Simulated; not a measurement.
Nudged elastic band run: AlBH$_{5}$N

Input file:

```yaml
crystal:
  periodic: [false, false, false]
  atoms:
    - { symbol: B, position_ang: [-0.748273, 0.969334, -0.698688] }
    - { symbol: "N", position_ang: [-0.445273, 0.099966, 0.369075] }
    - { symbol: Al, position_ang: [0.993429, -1.005186, 0.452038] }
    - { symbol: H, position_ang: [-1.734155, 1.670841, -0.664247] }
    - { symbol: H, position_ang: [-0.00636, 1.005393, -1.655297] }
    - { symbol: H, position_ang: [-1.107184, 0.114851, 1.144438] }
    - { symbol: H, position_ang: [2.008356, -1.012997, -0.752701] }
    - { symbol: H, position_ang: [1.13166, -1.899402, 1.749682] }
basis:
  gaussian: { orbitals: def2-SVP }
hamiltonian:
  xc: b3lyp
  dispersion: d4
neb:
  order_check: false
  images: 7
  f_tol: 0.05
  max_iterations: 60
  final_atoms:
    - { symbol: B, position_ang: [-0.13397299, 0.45173244, -0.59448972] }
    - { symbol: "N", position_ang: [-1.23450419, 0.78694192, 0.19378576] }
    - { symbol: Al, position_ang: [1.26772709, -1.00358647, 0.11632512] }
    - { symbol: H, position_ang: [-1.93516623, 1.46905361, -0.08434827] }
    - { symbol: H, position_ang: [-0.04865239, 1.0283346, -1.65863458] }
    - { symbol: H, position_ang: [-1.42521034, 0.3795556, 1.10402585] }
    - { symbol: H, position_ang: [2.57597024, -1.46633721, -0.67098718] }
    - { symbol: H, position_ang: [1.02600881, -1.70289448, 1.53862302] }
  initial_path:
    images:
      - { positions_ang: [[-0.748273, 0.969334, -0.698688], [-0.445273, 0.099966, 0.369075], [0.993429, -1.005186, 0.452038], [-1.734155, 1.670841, -0.664247], [-0.00636, 1.005393, -1.655297], [-1.107184, 0.114851, 1.144438], [2.008356, -1.012997, -0.752701], [1.13166, -1.899402, 1.749682]] }
      - { positions_ang: [[-0.76442398, 0.79077566, -0.76421873], [-0.37730538, 0.22497643, 0.35896159], [1.00732708, -0.95663774, 0.50442606], [-1.5927237, 1.57323323, -0.55051561], [-0.22671068, 1.02453094, -1.70680731], [-1.0556031, 0.23115836, 1.12768026], [2.11854024, -0.96847023, -0.60725736], [0.98309953, -1.97676662, 1.58203111]] }
      - { positions_ang: [[-0.78057496, 0.61221731, -0.82974946], [-0.30933776, 0.34998685, 0.34884818], [1.02122515, -0.90808949, 0.55681412], [-1.4512924, 1.47562545, -0.43678422], [-0.44706136, 1.04366887, -1.75831763], [-1.0040222, 0.34746571, 1.11092251], [2.22872448, -0.92394347, -0.46181372], [0.83453905, -2.05413125, 1.41438022]] }
      - { positions_ang: [[-0.79672594, 0.43365897, -0.89528019], [-0.24137014, 0.47499728, 0.33873477], [1.03512323, -0.85954123, 0.60920217], [-1.3098611, 1.37801768, -0.32305283], [-0.66741204, 1.06280681, -1.80982794], [-0.95244131, 0.46377307, 1.09416477], [2.33890872, -0.8794167, -0.31637008], [0.68597858, -2.13149587, 1.24672933]] }
      - { positions_ang: [[-0.81287692, 0.25510062, -0.96081092], [-0.17340252, 0.60000771, 0.32862136], [1.0490213, -0.81099297, 0.66159023], [-1.1684298, 1.2804099, -0.20932144], [-0.88776272, 1.08194475, -1.86133825], [-0.90086041, 0.58008043, 1.07740703], [2.44909296, -0.83488993, -0.17092644], [0.5374181, -2.2088605, 1.07907843]] }
      - { positions_ang: [[-0.64315094, 0.30425857, -0.86923062], [-0.43867794, 0.64674126, 0.29491246], [1.10369775, -0.85914135, 0.52527395], [-1.3601139, 1.32757083, -0.17807814], [-0.67798514, 1.06854221, -1.81066233], [-1.03194789, 0.52994922, 1.08406173], [2.48081228, -0.99275175, -0.29594162], [0.65956578, -2.08236899, 1.19396458]] }
      - { positions_ang: [[-0.47342496, 0.35341653, -0.77765032], [-0.70395336, 0.69347481, 0.26120356], [1.1583742, -0.90728972, 0.38895767], [-1.55179801, 1.37473175, -0.14683485], [-0.46820755, 1.05513968, -1.75998642], [-1.16303538, 0.47981801, 1.09071644], [2.5125316, -1.15061357, -0.42095681], [0.78171346, -1.95587749, 1.30885073]] }
      - { positions_ang: [[-0.30369897, 0.40257448, -0.68607002], [-0.96922878, 0.74020836, 0.22749466], [1.21305064, -0.95543809, 0.2526414], [-1.74348212, 1.42189268, -0.11559156], [-0.25842997, 1.04173714, -1.7093105], [-1.29412286, 0.42968681, 1.09737114], [2.54425092, -1.30847539, -0.54597199], [0.90386114, -1.82938599, 1.42373687]] }
      - { positions_ang: [[-0.13397299, 0.45173244, -0.59448972], [-1.23450419, 0.78694192, 0.19378576], [1.26772709, -1.00358647, 0.11632512], [-1.93516623, 1.46905361, -0.08434827], [-0.04865239, 1.0283346, -1.65863458], [-1.42521034, 0.3795556, 1.10402585], [2.57597024, -1.46633721, -0.67098718], [1.02600881, -1.70289448, 1.53862302]] }
```

Command:

```bash
$ dft run input.yaml --threads 1 --pin off --max-ram 2048MiB --backend cpu --events-out ev --progress --plain --runs-dir out
```

Output, in part (warnings, iteration lines):

```
NEB end point (image 0): max|allowed force component| = 4.480e-3 eV/Å (the criterion of neb.relax_end_points is 1.000e-2)
NEB end point (image 8): max|allowed force component| = 6.784e-3 eV/Å (the criterion of neb.relax_end_points is 1.000e-2)
NEB iter   1: max|band force component| = 2.265e1 eV/Å  barrier→ = 8.4220 eV  barrier← = 7.2210 eV  Δτ_max = 0.1995 Å  (292 SCF iters)
NEB iter   2: max|band force component| = 4.460e0 eV/Å  barrier→ = 6.3382 eV  barrier← = 5.1372 eV  Δτ_max = 0.2000 Å  (218 SCF iters)
NEB iter   3: max|band force component| = 3.000e0 eV/Å  barrier→ = 4.1646 eV  barrier← = 2.9636 eV  Δτ_max = 0.2000 Å  (189 SCF iters)
NEB iter   4: max|band force component| = 3.117e0 eV/Å  barrier→ = 5.4930 eV  barrier← = 4.2920 eV  Δτ_max = 0.0986 Å  (186 SCF iters)
NEB iter   5: max|band force component| = 2.688e0 eV/Å  barrier→ = 5.4252 eV  barrier← = 4.2242 eV  Δτ_max = 0.0699 Å  (174 SCF iters)
NEB iter   6: max|band force component| = 1.907e0 eV/Å  barrier→ = 5.2809 eV  barrier← = 4.0799 eV  Δτ_max = 0.0976 Å  (171 SCF iters)
NEB iter   7: max|band force component| = 8.662e-1 eV/Å  barrier→ = 5.0909 eV  barrier← = 3.8900 eV  Δτ_max = 0.1766 Å  (172 SCF iters)
NEB iter   8: max|band force component| = 1.171e0 eV/Å  barrier→ = 4.6973 eV  barrier← = 3.4964 eV  Δτ_max = 0.0898 Å  (167 SCF iters)
NEB iter   9: max|band force component| = 8.425e-1 eV/Å  barrier→ = 4.4148 eV  barrier← = 3.2138 eV  Δτ_max = 0.0916 Å  (168 SCF iters)
NEB iter  10: max|band force component| = 1.408e0 eV/Å  barrier→ = 4.0672 eV  barrier← = 2.8662 eV  Δτ_max = 0.0449 Å  (167 SCF iters)
NEB iter  11: max|band force component| = 1.129e0 eV/Å  barrier→ = 4.0379 eV  barrier← = 2.8370 eV  Δτ_max = 0.0900 Å  (157 SCF iters)
NEB iter  12: max|band force component| = 6.707e-1 eV/Å  barrier→ = 3.8490 eV  barrier← = 2.6480 eV  Δτ_max = 0.1791 Å  (165 SCF iters)
NEB iter  13: max|band force component| = 9.299e-1 eV/Å  barrier→ = 3.6443 eV  barrier← = 2.4433 eV  Δτ_max = 0.1806 Å  (175 SCF iters)
NEB iter  14: max|band force component| = 1.137e0 eV/Å  barrier→ = 3.4275 eV  barrier← = 2.2265 eV  Δτ_max = 0.2000 Å  (172 SCF iters)
NEB iter  15: max|band force component| = 1.332e0 eV/Å  barrier→ = 3.2787 eV  barrier← = 2.0777 eV  Δτ_max = 0.2000 Å  (172 SCF iters)
NEB iter  16: max|band force component| = 1.496e0 eV/Å  barrier→ = 3.2066 eV  barrier← = 2.0057 eV  Δτ_max = 0.1916 Å  (171 SCF iters)
NEB iter  17: max|band force component| = 1.047e0 eV/Å  barrier→ = 2.8698 eV  barrier← = 1.6689 eV  Δτ_max = 0.1988 Å  (165 SCF iters)
NEB iter  18: max|band force component| = 9.084e-1 eV/Å  barrier→ = 2.6220 eV  barrier← = 1.4210 eV  Δτ_max = 0.1971 Å  (172 SCF iters)
NEB iter  19: max|band force component| = 7.637e-1 eV/Å  barrier→ = 2.3108 eV  barrier← = 1.1098 eV  Δτ_max = 0.1978 Å  (167 SCF iters)
NEB iter  20: max|band force component| = 1.432e0 eV/Å  barrier→ = 2.4082 eV  barrier← = 1.2072 eV  Δτ_max = 0.1000 Å  (172 SCF iters)
NEB iter  21: max|band force component| = 1.324e0 eV/Å  barrier→ = 2.5521 eV  barrier← = 1.3511 eV  Δτ_max = 0.1002 Å  (165 SCF iters)
NEB iter  22: max|band force component| = 6.755e-1 eV/Å  barrier→ = 2.6978 eV  barrier← = 1.4968 eV  Δτ_max = 0.1999 Å  (164 SCF iters)
NEB iter  23: max|band force component| = 1.082e0 eV/Å  barrier→ = 2.9443 eV  barrier← = 1.7433 eV  Δτ_max = 0.1977 Å  (184 SCF iters)
NEB iter  24: max|band force component| = 1.401e0 eV/Å  barrier→ = 2.8265 eV  barrier← = 1.6256 eV  Δτ_max = 0.2000 Å  (182 SCF iters)
NEB iter  25: max|band force component| = 1.491e0 eV/Å  barrier→ = 2.5774 eV  barrier← = 1.3764 eV  Δτ_max = 0.0997 Å  (178 SCF iters)
NEB iter  26: max|band force component| = 1.400e0 eV/Å  barrier→ = 2.4044 eV  barrier← = 1.2034 eV  Δτ_max = 0.1007 Å  (173 SCF iters)
NEB iter  27: max|band force component| = 1.018e0 eV/Å  barrier→ = 2.2190 eV  barrier← = 1.0180 eV  Δτ_max = 0.0999 Å  (168 SCF iters)
NEB iter  28: max|band force component| = 8.526e-1 eV/Å  barrier→ = 2.1048 eV  barrier← = 0.9039 eV  Δτ_max = 0.1974 Å  (163 SCF iters)
NEB iter  29: max|band force component| = 8.111e-1 eV/Å  barrier→ = 1.9860 eV  barrier← = 0.7850 eV  Δτ_max = 0.1985 Å  (178 SCF iters)
NEB iter  30: max|band force component| = 8.797e-1 eV/Å  barrier→ = 1.9876 eV  barrier← = 0.7867 eV  Δτ_max = 0.1993 Å  (178 SCF iters)
NEB iter  31: max|band force component| = 1.029e0 eV/Å  barrier→ = 1.9874 eV  barrier← = 0.7864 eV  Δτ_max = 0.1952 Å  (175 SCF iters)
NEB iter  32: max|band force component| = 1.121e0 eV/Å  barrier→ = 2.0162 eV  barrier← = 0.8152 eV  Δτ_max = 0.1979 Å  (173 SCF iters)
NEB iter  33: max|band force component| = 1.217e0 eV/Å  barrier→ = 2.0444 eV  barrier← = 0.8434 eV  Δτ_max = 0.0988 Å  (172 SCF iters)
NEB iter  34: max|band force component| = 1.153e0 eV/Å  barrier→ = 1.9543 eV  barrier← = 0.7533 eV  Δτ_max = 0.1995 Å  (161 SCF iters)
NEB iter  35: max|band force component| = 9.439e-1 eV/Å  barrier→ = 2.4942 eV  barrier← = 1.2932 eV  Δτ_max = 0.2000 Å  (175 SCF iters)
NEB iter  36: max|band force component| = 6.688e-1 eV/Å  barrier→ = 2.7371 eV  barrier← = 1.5361 eV  Δτ_max = 0.2000 Å  (170 SCF iters)
NEB iter  37: max|band force component| = 6.278e-1 eV/Å  barrier→ = 3.0280 eV  barrier← = 1.8271 eV  Δτ_max = 0.2000 Å  (170 SCF iters)
NEB iter  38: max|band force component| = 8.374e-1 eV/Å  barrier→ = 3.1005 eV  barrier← = 1.8995 eV  Δτ_max = 0.1002 Å  (167 SCF iters)
NEB iter  39: max|band force component| = 9.223e-1 eV/Å  barrier→ = 2.8487 eV  barrier← = 1.6478 eV  Δτ_max = 0.0504 Å  (163 SCF iters)
NEB iter  40: max|band force component| = 5.510e-1 eV/Å  barrier→ = 2.7435 eV  barrier← = 1.5425 eV  Δτ_max = 0.0502 Å  (155 SCF iters)
NEB iter  41: max|band force component| = 9.813e-1 eV/Å  barrier→ = 2.5981 eV  barrier← = 1.3972 eV  CI = image 3  Δτ_max = 0.1000 Å  (155 SCF iters)
NEB iter  42: max|band force component| = 1.183e0 eV/Å  barrier→ = 2.4833 eV  barrier← = 1.2824 eV  CI = image 3  Δτ_max = 0.1000 Å  (158 SCF iters)
NEB iter  43: max|band force component| = 1.376e0 eV/Å  barrier→ = 2.3129 eV  barrier← = 1.1120 eV  CI = image 3  Δτ_max = 0.1993 Å  (153 SCF iters)
NEB iter  44: max|band force component| = 1.925e0 eV/Å  barrier→ = 2.0776 eV  barrier← = 0.8766 eV  CI = image 3  Δτ_max = 0.1995 Å  (163 SCF iters)
NEB iter  45: max|band force component| = 2.309e0 eV/Å  barrier→ = 1.8430 eV  barrier← = 0.6421 eV  CI = image 3  Δτ_max = 0.1990 Å  (164 SCF iters)
NEB iter  46: max|band force component| = 2.434e0 eV/Å  barrier→ = 1.5557 eV  barrier← = 0.3547 eV  CI = image 3  Δτ_max = 0.1992 Å  (159 SCF iters)
NEB iter  47: max|band force component| = 2.659e0 eV/Å  barrier→ = 1.4890 eV  barrier← = 0.2881 eV  CI = image 3  Δτ_max = 0.1987 Å  (159 SCF iters)
NEB iter  48: max|band force component| = 2.698e0 eV/Å  barrier→ = 1.3695 eV  barrier← = 0.1686 eV  CI = image 3  Δτ_max = 0.1987 Å  (163 SCF iters)
NEB iter  49: max|band force component| = 2.751e0 eV/Å  barrier→ = 1.3459 eV  barrier← = 0.1449 eV  CI = image 3  Δτ_max = 0.2000 Å  (161 SCF iters)
NEB iter  50: max|band force component| = 3.327e0 eV/Å  barrier→ = 1.6485 eV  barrier← = 0.4476 eV  CI = image 3  Δτ_max = 0.1836 Å  (164 SCF iters)
NEB iter  51: max|band force component| = 3.420e0 eV/Å  barrier→ = 2.3838 eV  barrier← = 1.1828 eV  CI = image 3  Δτ_max = 0.2000 Å  (169 SCF iters)
NEB iter  52: max|band force component| = 3.364e0 eV/Å  barrier→ = 2.6534 eV  barrier← = 1.4525 eV  CI = image 3  Δτ_max = 0.1967 Å  (169 SCF iters)
NEB iter  53: max|band force component| = 2.927e0 eV/Å  barrier→ = 2.4281 eV  barrier← = 1.2271 eV  CI = image 3  Δτ_max = 0.1984 Å  (168 SCF iters)
NEB iter  54: max|band force component| = 2.583e0 eV/Å  barrier→ = 2.4266 eV  barrier← = 1.2257 eV  CI = image 3  Δτ_max = 0.1948 Å  (168 SCF iters)
NEB iter  55: max|band force component| = 4.322e0 eV/Å  barrier→ = 3.5729 eV  barrier← = 2.3720 eV  CI = image 3  Δτ_max = 0.1993 Å  (164 SCF iters)
NEB iter  56: max|band force component| = 4.911e0 eV/Å  barrier→ = 4.3844 eV  barrier← = 3.1834 eV  CI = image 3  Δτ_max = 0.1945 Å  (167 SCF iters)
NEB iter  57: max|band force component| = 5.718e0 eV/Å  barrier→ = 4.5558 eV  barrier← = 3.3548 eV  CI = image 3  Δτ_max = 0.1989 Å  (164 SCF iters)
NEB iter  58: max|band force component| = 5.042e0 eV/Å  barrier→ = 5.4652 eV  barrier← = 4.2643 eV  CI = image 3  Δτ_max = 0.1969 Å  (171 SCF iters)
NEB iter  59: max|band force component| = 4.482e0 eV/Å  barrier→ = 5.5880 eV  barrier← = 4.3871 eV  CI = image 3  Δτ_max = 0.2000 Å  (163 SCF iters)
NEB iter  60: max|band force component| = 3.748e0 eV/Å  barrier→ = 5.2834 eV  barrier← = 4.0824 eV  CI = image 3  Δτ_max = 0.2000 Å  (164 SCF iters)
Error: NEB band did not converge after 60 iterations: max|band force component| = 3.75e0 eV/Å (threshold 5.0e-2); raise `neb.max_iterations` in a new run, which can start from the last band evaluated (`neb.initial_path`, with `crystal.atoms` and `neb.final_atoms` set to its first and last images), …
```

The run ended unconverged. The band didn't meet its force threshold, so its energies are provisional: the largest band force was still 3.75 eV/Å, and over the last iterations the top moved between 5.28 and 5.59 eV. Neighbouring images lie up to 2.9 Å apart, so the band is torn or far too coarse. The orbitals stay closed-shell, which can raise the energy where a bond breaks towards radicals; this wasn't checked here.

Final band (atoms are numbered from 1 in the order of the input):

```tsv
image	path coordinate (Å)	energy (kcal/mol)	B1–H4 (Å)	N2–Al3 (Å)	B1–Al3 (Å)
0	0.00	0.0	1.21	1.82	2.87
1	2.86	2.5	1.20	1.85	2.36
2	5.72	0.9	1.21	1.82	2.84
3	8.58	121.8	1.43	1.94	2.63
4	11.24	27.9	2.14	3.16	2.13
5	13.88	27.9	2.14	3.08	2.15
6	16.55	28.0	2.13	3.11	2.14
7	19.21	27.9	2.12	3.17	2.13
8	21.86	27.7	2.13	3.08	2.14
```

Run time: 12 min on 1 thread of Arm Neoverse V2 (shared host), peak memory 0.14 GiB.
